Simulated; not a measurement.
in.yaml

```yaml
crystal:
  periodic: [false, false, false]
  atoms:
    - {symbol: Al, position_ang: [0.000000, 0.000000, 0.000000]}
    - {symbol: S, position_ang: [0.000000, 0.000000, 1.788000]}
basis:
  gaussian: {orbitals: 6-31G}
magnetization: {spin_polarized: false, initial_magnetization: 3}
correlation: {method: bccd_t, electrons: all}
output: {forces: true}
```

```sh
$ dft run in.yaml --threads 1 --pin off --events-out ev --progress --plain --max-ram 2393MiB
```

The program prints:

```
281 factors; integrals over basis functions are off by at most 1.0e-4 eV
mean field evaluation 1: about -17392.4304 eV, gradient 7.5e0 eV
mean field evaluation 2: about -17392.4408 eV, gradient 7.5e0 eV
mean field evaluation 4: about -17393.3341 eV, gradient 8.9e-1 eV
mean field evaluation 8: about -17393.3535 eV, gradient 1.1e-4 eV
mean field evaluation 16: about -17393.6513 eV, gradient 5.2e-1 eV
mean field evaluation 32: about -17392.4304 eV, gradient 7.5e0 eV
mean field evaluation 64: about -17393.3535 eV, gradient 8.0e-5 eV
mean field evaluation 96: about -17393.4198 eV, gradient 1.1e0 eV
mean field evaluation 128: about -17393.3535 eV, gradient 5.1e-2 eV
mean field evaluation 160: about -17393.3535 eV, gradient 2.9e-2 eV
...
mean field -17393.71272113 eV, -639.2071526196 hartree, gradient 4.5e-6 eV, S^2 3.750000; 11 other end points of the search recorded, 0 dependent functions left out
...
determinant -17393.71272113 eV, -639.2071526196 hartree, with singles and doubles -17395.31256043 eV, -639.2659456294 hartree
determinant -17393.35352715 eV, -639.1939524842 hartree, with singles and doubles -17394.90289786 eV, -639.2508908077 hartree
determinant -17391.99214346 eV, -639.1439225563 hartree, with singles and doubles -17393.56926844 eV, -639.2018808303 hartree
determinant -17390.42135118 eV, -639.0861970049 hartree, with singles and doubles -17392.38379503 eV, -639.1583154862 hartree
determinant -17393.71272113 eV, -639.2071526196 hartree, with singles and doubles -17395.35871441 eV, -639.2676417568 hartree
determinant -17393.35352715 eV, -639.1939524842 hartree, with singles and doubles -17394.91599159 eV, -639.2513719934 hartree
reference -17393.71272113 eV, -639.2071526196 hartree; 16, 13 occupied and 10, 13 virtual orbitals, 281 factors
second order -1.26007346 eV of doubles, -0.01439244 eV of singles
...
cycle   5  -1.63650729 eV  change   -1.8e-5 eV  update   7.9e-5
cycle   6  -1.63648181 eV  change    2.5e-5 eV  update   4.1e-5
cycle   7  -1.63645631 eV  change    2.5e-5 eV  update   3.0e-5
cycle   8  -1.63642891 eV  change    2.7e-5 eV  update   2.6e-5
cycle   9  -1.63636706 eV  change    6.2e-5 eV  update   2.2e-5
cycle  10  -1.63633008 eV  change    3.7e-5 eV  update   1.2e-5
cycle  11  -1.63632168 eV  change    8.4e-6 eV  update   5.0e-6
cycle  12  -1.63631949 eV  change    2.2e-6 eV  update   2.2e-6
cycle  13  -1.63631914 eV  change    3.5e-7 eV  update   8.7e-7
cycle  14  -1.63631835 eV  change    7.9e-7 eV  update   3.4e-7
perturbative correction -0.10410725 eV, -0.0038258708 hartree
the calculation of the forces begins
Total energy: -17395.45314673 eV, -639.2711120808 hartree
Atom 0 at     0.000000     0.000000     0.000000 Å, force    -0.000000     0.000000   -17.223184 eV/Å
Atom 1 at     0.000000     0.000000     1.788000 Å, force    -0.000000    -0.000000    17.223184 eV/Å
Dipole moment:    -0.000000    -0.000000    -0.071196 e Å
```

Forces (eV/Å):
```
Al    0.000   0.000 -17.223
S     0.000   0.000  17.223
```

Ran on 1 thread of INTEL XEON PLATINUM 8581C, shared host: 4 s wall, 0.15 GiB peak host memory.

Hardware: one thread of Intel Xeon Platinum 8581C. The machine was shared, and the program was a development build.
